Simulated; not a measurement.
Consider the interaction energy of a dimer with the counterpoise correction of C2H4S, SMILES CC=S (unnamed code through its Python package).

`c2h4s.py`:
```python
"""Binding of a C2H4S dimer at a trial geometry."""

from dataclasses import dataclass
import logging
import sys

import dft

logging.basicConfig(stream=sys.stdout, format="%(levelname)s %(message)s")
logger = logging.getLogger("calc")
logger.setLevel(logging.INFO)


@dataclass
class Options:
    basis_set: str = "def2-SVPD"
    method: str = "MP2"


settings = Options()

FIRST = [
    ("C", (-0.5363, 0.3083, -0.1187)),
    ("C", (0.6745, -0.4398, 0.0532)),
    ("S", (1.3197, -0.693, 1.5484)),
    ("H", (-1.2536, -0.2734, -0.6225)),
    ("H", (-0.3724, 1.1919, -0.8093)),
    ("H", (-0.9937, 0.7417, 0.811)),
    ("H", (1.162, -0.8357, -0.8623)),
]
SECOND = [
    ("C", (-1.2309, -0.644, -4.6159)),
    ("C", (-1.7218, 0.551, -3.9944)),
    ("S", (-2.3846, 0.5213, -2.4858)),
    ("H", (-0.2186, -0.5272, -4.8774)),
    ("H", (-1.7465, -0.8259, -5.6087)),
    ("H", (-1.3592, -1.5984, -4.038)),
    ("H", (-1.6426, 1.4949, -4.5734)),
]

def energy(atoms, ghosts=()):
    molecule = dft.Crystal.molecule()
    for symbol, xyz in atoms:
        molecule = molecule.atom(symbol, xyz)
    calc = (
        molecule.calculation()
        .basis(gaussian=settings.basis_set)
        .correlation(settings.method)
    )
    deck = calc.input()
    if ghosts:
        deck = deck.set(dft.key.basis.gaussian.ghost_atoms, [{"symbol": s, "position_ang": list(xyz)} for s, xyz in ghosts])
    return dft.Session.from_dict(deck).plan().execute().report["free_energy_ev"]


def main() -> None:
    # ghost atoms carry the functions of the partner
    both = energy(FIRST + SECOND)
    alone = energy(FIRST) + energy(SECOND)
    ghosted = energy(FIRST, SECOND) + energy(SECOND, FIRST)
    logger.info(f"dimer {both:.6f} eV")
    logger.info(f"interaction, uncorrected   {(both - alone):8.3f} eV")
    logger.info(f"interaction, counterpoise  {(both - ghosted):8.3f} eV")
    logger.info(f"basis-set superposition    {(alone - ghosted):8.3f} eV")


if __name__ == "__main__":
    main()
```

How large is the interaction at this pose, and how much of it is basis-set superposition?

Uncorrected it is 0.044 eV, with the counterpoise correction 0.173 eV; the difference, 0.13 eV, is the superposition error. In this basis both values are repulsive.

The run itself:

Running `python c2h4s.py` prints:
```text
INFO dimer -25895.126412 eV
INFO interaction, uncorrected      0.044 eV
INFO interaction, counterpoise     0.173 eV
INFO basis-set superposition       0.128 eV
```

Total energies depend on the basis set; only differences at equal settings carry meaning. The dimer is a generated trial pose of unrelaxed monomers, not a minimum, so the figure is no binding energy, and the basis set is small. Wall time of the script: 54 s on 1 thread of Intel(R) Xeon(R) Processor @ 2.70GHz (shared host), peak memory 0.63 GiB.

(Lines on the test bed's own set-up are left out of the output.)
